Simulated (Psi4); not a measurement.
# C2H7P (dimethylphosphine) at CAM-B3LYP/def2-TZVP (sweep point 8)

What is the vertical electron affinity of C2H7P (dimethylphosphine) at CAM-B3LYP/def2-TZVP (sweep point 8)? The job is set up through a Python script.

The results are computed with Psi4 1.11.

### 1 The system as given

C2H7P: 10 atoms, total charge 0, spin state singlet. SMILES: `CPC`. Geometry: relaxed at PBE0-D4/def2-TZVP.

Bond lengths: C1–P2 1.844 Å, P2–C3 1.844 Å, C1–H4 1.092 Å, C1–H5 1.092 Å, C1–H6 1.092 Å, P2–H7 1.422 Å, C3–H8 1.092 Å, C3–H9 1.092 Å, C3–H10 1.092 Å. Some angles: C1–P2–C3 100.2°, C1–P2–H7 97.1°, C3–P2–H7 97.1°, P2–C1–H4 113.1°, P2–C1–H5 109.3°, P2–C1–H6 108.8°, P2–C3–H8 108.8°, P2–C3–H9 109.3°, P2–C3–H10 113.1°, H4–C1–H5 109.1°.

### 2 The energy at CAM-B3LYP/def2-TZVP (sweep point 8)

File job.py:

```python
import psi4

psi4.set_memory(1600000000)
psi4.set_num_threads(1)
psi4.core.set_output_file('c2h7p.out', False)

geom = psi4.geometry("""
0 1
C     -0.939890     0.562750    -0.912230
P      0.641740     0.851990    -0.010090
C      0.649850    -0.610720     1.112180
H     -1.045210    -0.461770    -1.274720
H     -1.003490     1.248870    -1.759000
H     -1.773550     0.787080    -0.243020
H      1.509100     0.316840    -1.001430
H     -0.090800    -0.454900     1.899770
H      1.627440    -0.693200     1.591080
H      0.424820    -1.546950     0.597430
units angstrom
symmetry c1
""")

options = {'basis': 'def2-TZVP', 'puream': True, 'scf_type': 'pk', 'dft_radial_points': 99, 'dft_spherical_points': 590}
psi4.set_options(options)

energy_value = psi4.energy('cam-b3lyp')
print('E =', round(energy_value, 9))
```

Run with:

```sh
$ python job.py
```

c2h7p.out:

```text
[...]
  Running in c1 symmetry.
[...]
  Nuclear repulsion =  113.554273228742375
[...]
  Multiplicity = 1
[...]
  Nalpha       = 17
  Nbeta        = 17
[...]
    Number of basis functions: 141
[...]
   @RKS iter   1:  -421.47444067775467   -2.87229e-01   5.77821e-03 ADIIS/DIIS
[...]
   @RKS iter   8:  -421.77225137816265   -1.94804e-08   2.61576e-07 DIIS
[...]
    Orbital Energies [Eh]
    ---------------------
    Doubly Occupied:
       1A    -77.116981     2A    -10.240374     3A    -10.240366
       4A     -6.604063     5A     -4.766159     6A     -4.766025
       7A     -4.761071     8A     -0.830500     9A     -0.771486
      10A     -0.632240    11A     -0.504901    12A     -0.496775
      13A     -0.471870    14A     -0.467332    15A     -0.402237
      16A     -0.397239    17A     -0.293443
[...]
  @RKS Final Energy:  -421.77225137816265
   => Energetics <=
    Nuclear Repulsion Energy =            113.5542732287423746
    One-Electron Energy =                -804.3918703106348858
    Two-Electron Energy =                 296.3512254395583909
    DFT Exchange-Correlation Energy =     -27.2858797358286118
    Empirical Dispersion Energy =           0.0000000000000000
    VV10 Nonlocal Energy =                  0.0000000000000000
    Total Energy =                       -421.7722513781626503
[...]
 Multipole Moments:
 ------------------------------------------------------------------------------------
     Multipole            Electronic (a.u.)      Nuclear  (a.u.)        Total (a.u.)
 ------------------------------------------------------------------------------------
 L = 1.  Multiply by 2.5417464519 to convert [e a0] to [Debye]
 Dipole X            :          2.1420778           -2.3793677           -0.2372899
 Dipole Y            :          3.3744556           -3.8119923           -0.4375367
 Dipole Z            :          0.2738741           -0.3411502           -0.0672761
 Magnitude           :                                                    0.5022658
[...]
```

Standard output:

```text
E = -421.772251378
```

It took 59 s on 1 thread of Intel Xeon at 2.70GHz, shared host; peak memory 1.1 GiB.

### 3 The doublet anion at the same level

File job.py:

```python
import psi4

psi4.set_memory(1600000000)
psi4.set_num_threads(1)
psi4.set_output_file('psi4.out', False)

geom = psi4.geometry("""
-1 2
C     -0.939890     0.562750    -0.912230
P      0.641740     0.851990    -0.010090
C      0.649850    -0.610720     1.112180
H     -1.045210    -0.461770    -1.274720
H     -1.003490     1.248870    -1.759000
H     -1.773550     0.787080    -0.243020
H      1.509100     0.316840    -1.001430
H     -0.090800    -0.454900     1.899770
H      1.627440    -0.693200     1.591080
H      0.424820    -1.546950     0.597430
units angstrom
symmetry c1
""")

options = {'basis': 'def2-TZVP', 'reference': 'uks', 'puream': True, 'scf_type': 'pk', 'dft_radial_points': 99, 'dft_spherical_points': 590, 'maxiter': 100}
psi4.set_options(options)

energy_value = psi4.energy('cam-b3lyp', molecule=geom)
print(f'cam-b3lyp energy: {energy_value:.10f} Eh')
for k, v in sorted(psi4.core.scalar_variables().items()):
    print(f'{k:45s} {v:18.10f}')
```

Run with:

```sh
$ python job.py
```

psi4.out:

```text
[...]
  Running in c1 symmetry.
[...]
  Nuclear repulsion =  113.554273228742375
[...]
  Multiplicity = 2
[...]
  Nalpha       = 18
  Nbeta        = 17
[...]
    Number of basis functions: 141
[...]
   @UKS iter   1:  -421.18764196323485   -4.29890e-04   6.86893e-03 DIIS/ADIIS
[...]
   @UKS iter  10:  -421.67231199002663   -1.39614e-07   6.52796e-07 DIIS
[...]
   @S^2 Observed:                7.531466665E-01
[...]
    Orbital Energies [Eh]
    ---------------------
    Alpha Occupied:
       1A    -76.912476     2A    -10.046154     3A    -10.046143
       4A     -6.397219     5A     -4.559936     6A     -4.558978
       7A     -4.555019     8A     -0.640077     9A     -0.586245
      10A     -0.439367    11A     -0.318880    12A     -0.310752
      13A     -0.286356    14A     -0.284425    15A     -0.211234
      16A     -0.207350    17A     -0.099223    18A      0.125980
    Alpha Virtual:
      19A      0.216856    20A      0.274942    21A      0.280388
      22A      0.289766    23A      0.301927    24A      0.311884
      25A      0.318053    26A      0.333123    27A      0.402659
[...]
  @UKS Final Energy:  -421.67231199002663
   => Energetics <=
    Nuclear Repulsion Energy =            113.5542732287423746
    One-Electron Energy =                -810.9168074068788883
    Two-Electron Energy =                 303.0838993808050645
    DFT Exchange-Correlation Energy =     -27.3936771926952538
    Empirical Dispersion Energy =           0.0000000000000000
    VV10 Nonlocal Energy =                  0.0000000000000000
    Total Energy =                       -421.6723119900266283
[...]
 Multipole Moments:
 ------------------------------------------------------------------------------------
     Multipole            Electronic (a.u.)      Nuclear  (a.u.)        Total (a.u.)
 ------------------------------------------------------------------------------------
 L = 1.  Multiply by 2.5417464519 to convert [e a0] to [Debye]
 Dipole X            :          2.0472104           -2.3793677           -0.3321573
 Dipole Y            :          3.2747239           -3.8119923           -0.5372684
 Dipole Z            :          0.2909860           -0.3411502           -0.0501641
 Magnitude           :                                                    0.6336420
[...]
```

The script printed:

```text
cam-b3lyp energy: -421.6723119900 Eh
CURRENT ENERGY                                   -421.6723119900
CURRENT REFERENCE ENERGY                         -421.6723119900
DD SOLVATION ENERGY                                 0.0000000000
DFT FUNCTIONAL TOTAL ENERGY                      -421.6723119900
DFT TOTAL ENERGY                                 -421.6723119900
DFT VV10 ENERGY                                     0.0000000000
DFT XC ENERGY                                     -27.3936771927
GRID ELECTRONS ALPHA                               18.0000004142
GRID ELECTRONS BETA                                17.0000004472
GRID ELECTRONS TOTAL                               35.0000008614
NUCLEAR REPULSION ENERGY                          113.5542732287
ONE-ELECTRON ENERGY                              -810.9168074069
PCM POLARIZATION ENERGY                             0.0000000000
PE ENERGY                                           0.0000000000
SCF ITERATION ENERGY                             -421.6723119900
SCF ITERATIONS                                     10.0000000000
SCF TOTAL ENERGY                                 -421.6723119900
TWO-ELECTRON ENERGY                               303.0838993808
XC GRID RADIAL POINTS                              99.0000000000
XC GRID SPHERICAL POINTS                          590.0000000000
XC GRID TOTAL POINTS                           552642.0000000000
```

Wall time 96 s (1 thread of Intel Xeon at 2.70GHz, shared host); peak memory 1.1 GiB.

### 4 Summary of results

Level: CAM-B3LYP/def2-TZVP (sweep point 8).

| quantity | value |
| --- | --- |
| singlet C2H7P: total energy | -421.77225 Eh |
| singlet C2H7P: dipole moment | 1.28 D |
| singlet C2H7P: HOMO energy | -7.98 eV |
| singlet C2H7P: LUMO energy | 1.65 eV |
| singlet C2H7P: HOMO–LUMO gap | 9.64 eV |
| doublet anion: total energy | -421.67231 Eh |
| doublet anion: HOMO energy (highest over α and β) | 3.43 eV |
| doublet anion: LUMO energy (lowest over α and β) | 5.90 eV |
| doublet anion: ⟨S²⟩ | 0.753 |
| vertical electron affinity (to the doublet anion) | -2.719 eV |

What this shows: The anion lies 2.72 eV (262 kJ/mol) above the neutral: the electron isn't bound at this level, and such a value depends on the basis. Without diffuse functions anions come out too high. The HOMO (doublet anion) lies at positive energy, 3.43 eV; only total energies tell whether the electron is bound.
